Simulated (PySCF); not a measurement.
Thioacetone, C3H6S.
Numbering: `[CH3:1][C:2]([CH3:3])=[S:4]` (hydrogens: H5, H6, H7 on C1; H8, H9, H10 on C3)

Theory: PySCF 2.14.0, PBE/6-31+G* geometry optimisation, gas phase.

(1) List the bond lengths and angles at this level.

Results:

(1) 
| bond | length (Å) |
| --- | --- |
| C1–C2, C2–C3 | 1.509 |
| C2=S4 | 1.648 |
| C1–H5 and 5 like bonds | 1.105 |

Bonds in one row agree within 0.01 Å and their mean is given. A selection of angles:
| angle | degrees |
| --- | --- |
| C2–C1–H5 | 110.1 |
| C2–C1–H7 | 111.9 |
| H5–C1–H6 | 106.1 |
| H5–C1–H7 | 109.2 |
| C1–C2–C3 | 115.0 |
| C1–C2–S4 | 122.5 |
| C3–C2–S4 | 122.5 |

The 4 heavy atoms lie in one plane (0.000 Å rms).

Point group: C2v (tolerance 0.08 Å). PBE/6-31+G* frequencies: not computed here.

On AMD EPYC 9R45, one thread (shared host), this took 7.6 s and 0.39 GiB of memory at its peak. That covers the optimisation of the geometry.
